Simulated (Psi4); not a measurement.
# C3H2O (SMILES C#CC=O): MP2/def2-QZVPP (density fitting, density fitting for correlation, sweep point 12)

Aim: the vertical singlet–triplet gap of C3H2O at MP2/def2-QZVPP (density fitting, density fitting for correlation, sweep point 12), from 2 runs. Input form: a Python script.

The calculation is run with Psi4 1.11.

**1. The structure to begin with**

The species is C3H2O (6 atoms), meant as a singlet with charge 0. As SMILES, `C#CC=O`. The coordinates come from a PBE0-D4/def2-TZVP relaxation.

Bond lengths: C1–C2 1.202 Å, C2–C3 1.444 Å, C3–O4 1.202 Å, C1–H5 1.066 Å, C3–H6 1.106 Å. Angles: C1–C2–C3 177.4°, C2–C3–O4 123.9°, C2–C1–H5 178.9°, C2–C3–H6 114.4°, O4–C3–H6 121.7°.

**2. A single-point energy at MP2/def2-QZVPP (density fitting, density fitting for correlation, sweep point 12)**

job.py reads:

```python
import psi4

psi4.set_memory('1600 MB')
psi4.set_num_threads(1)
psi4.set_output_file('psi4.out', False)

geom = psi4.geometry("""
0 1
C     -0.362100     1.068300    -1.031800
C     -0.096200     0.205600    -0.238600
C      0.272800    -0.794900     0.734400
O     -0.319100    -1.829900     0.889400
H     -0.613300     1.822400    -1.741500
H      1.160000    -0.535700     1.342000
symmetry c1
""")

options = {'basis': 'def2-QZVPP', 'puream': True, 'scf_type': 'df', 'num_frozen_docc': 4}
psi4.set_options(options)

E = psi4.energy('mp2')
print(f'mp2 energy: {E:.10f} Eh')
```

On the command line:

```
python job.py
```

psi4.out:

```text
[...]
  Running in c1 symmetry.
[...]
  Nuclear repulsion =   89.271270824397206
[...]
  Multiplicity = 1
[...]
  Nalpha       = 14
  Nbeta        = 14
[...]
    Number of basis functions: 288
[...]
   @DF-RHF iter   1:  -189.53211177570344   -1.10977e+00   1.60518e-03 DIIS/ADIIS
[...]
   @DF-RHF iter  13:  -189.62620073299823   -1.14767e-10   4.50524e-09 DIIS
[...]
    Orbital Energies [Eh]
    ---------------------
    Doubly Occupied:
       1A    -20.579857     2A    -11.367419     3A    -11.273154
       4A    -11.261309     5A     -1.419533     6A     -1.074099
       7A     -0.919476     8A     -0.760169     9A     -0.717509
      10A     -0.670106    11A     -0.567384    12A     -0.465810
      13A     -0.433832    14A     -0.427960
[...]
  @DF-RHF Final Energy:  -189.62620073299823
   => Energetics <=
    Nuclear Repulsion Energy =             89.2712708243972060
    One-Electron Energy =                -433.9197103875743551
    Two-Electron Energy =                 155.0222388301789067
    Total Energy =                       -189.6262007329982282
[...]
 Multipole Moments:
 ------------------------------------------------------------------------------------
     Multipole            Electronic (a.u.)      Nuclear  (a.u.)        Total (a.u.)
 ------------------------------------------------------------------------------------
 L = 1.  Multiply by 2.5417464519 to convert [e a0] to [Debye]
 Dipole X            :         -0.2787326            0.7469126            0.4681799
 Dipole Y            :         -0.8280342            1.9709284            1.1428942
 Dipole Z            :          0.2942273           -0.6274852           -0.3332579
 Magnitude           :                                                    1.2792422
[...]
```

On the terminal:

```text
mp2 energy: -190.3529208833 Eh
```

Run time: 6.9 s. Hardware: 1 thread of Intel Xeon Platinum 8488C (Sapphire Rapids), shared host; peak memory 0.67 GiB.

**3. The triplet, same level**

run.py reads:

```python
import psi4

psi4.set_memory(1600000000)
psi4.set_num_threads(1)
psi4.core.set_output_file('c3h2o.out', False)

mol = psi4.geometry("""
0 3
C     -0.362100     1.068300    -1.031800
C     -0.096200     0.205600    -0.238600
C      0.272800    -0.794900     0.734400
O     -0.319100    -1.829900     0.889400
H     -0.613300     1.822400    -1.741500
H      1.160000    -0.535700     1.342000
symmetry c1
""")

psi4.set_options({
    'reference': 'uhf',
    'puream': True,
    'scf_type': 'df',
    'num_frozen_docc': 4,
    'maxiter': 100,
})

result = psi4.energy('mp2/def2-QZVPP', molecule=mol)
print(f'total energy {result:.8f} hartree = {result * 27.211386:.5f} eV')
```

On the command line:

```
python run.py
```

c3h2o.out:

```text
[...]
  Running in c1 symmetry.
[...]
  Nuclear repulsion =   89.271270824397206
[...]
  Multiplicity = 3
[...]
  Nalpha       = 15
  Nbeta        = 13
[...]
    Number of basis functions: 288
[...]
   @DF-UHF iter   1:  -189.38104315148723   -9.58699e-01   1.49635e-03 DIIS/ADIIS
[...]
   @DF-UHF iter  21:  -189.54137892585703   -2.22826e-11   6.09516e-09 DIIS
[...]
   @S^2 Observed:                2.135928718E+00
[...]
    Orbital Energies [Eh]
    ---------------------
    Alpha Occupied:
       1A    -20.686405     2A    -11.314024     3A    -11.244908
       4A    -11.241029     5A     -1.547780     6A     -1.059090
       7A     -0.948659     8A     -0.814248     9A     -0.753605
      10A     -0.723830    11A     -0.711039    12A     -0.573992
      13A     -0.463662    14A     -0.416251    15A     -0.307117
    Alpha Virtual:
      16A      0.113607    17A      0.120753    18A      0.152099
      19A      0.170419    20A      0.180147    21A      0.180930
      22A      0.215859    23A      0.227438    24A      0.250962
      25A      0.259973    26A      0.290046    27A      0.347215
[...]
  @DF-UHF Final Energy:  -189.54137892585703
   => Energetics <=
    Nuclear Repulsion Energy =             89.2712708243972060
    One-Electron Energy =                -433.6164068196549124
    Two-Electron Energy =                 154.8037570694006604
    Total Energy =                       -189.5413789258570318
  UHF NO Occupations:
  HONO-2 :   13  A 1.9566797
  HONO-1 :   14  A 1.0000000
[...]
 Multipole Moments:
 ------------------------------------------------------------------------------------
     Multipole            Electronic (a.u.)      Nuclear  (a.u.)        Total (a.u.)
 ------------------------------------------------------------------------------------
 L = 1.  Multiply by 2.5417464519 to convert [e a0] to [Debye]
 Dipole X            :         -0.4740962            0.7469126            0.2728164
 Dipole Y            :         -1.7406313            1.9709284            0.2302971
 Dipole Z            :          0.7165155           -0.6274852            0.0890304
 Magnitude           :                                                    0.3679565
[...]
```

The script printed:

```text
total energy -190.19689803 hartree = -5175.52121 eV
```

Run time: 11 s. Hardware: 1 thread of Intel Xeon Platinum 8488C (Sapphire Rapids), shared host; peak memory 0.67 GiB.

**4. What came out**

Level: MP2/def2-QZVPP (density fitting, density fitting for correlation, sweep point 12), 4 core orbitals frozen.

| quantity | value |
| --- | --- |
| singlet: total energy | -190.35292 Eh |
| singlet: HOMO energy (Hartree–Fock orbitals) | -11.65 eV |
| singlet: LUMO energy (Hartree–Fock orbitals) | 1.74 eV |
| singlet: HOMO–LUMO gap (Hartree–Fock orbitals) | 13.38 eV |
| singlet: correlation energy (4 core orbitals frozen) | -726.7 mEh |
| triplet: total energy | -190.19690 Eh |
| triplet: HOMO energy (Hartree–Fock orbitals) (highest over α and β) | -8.36 eV |
| triplet: LUMO energy (Hartree–Fock orbitals) (lowest over α and β) | 0.99 eV |
| triplet: correlation energy (4 core orbitals frozen) | -655.5 mEh |
| triplet: ⟨S²⟩ of the reference determinant | 2.136 |
| vertical energy of the triplet above the singlet | 4.246 eV |

At this shape the triplet lies 4.25 eV (98 kcal/mol) above the singlet. ⟨S²⟩ (triplet) is 2.14 where a pure triplet has 2.00: the reference is spin-contaminated.
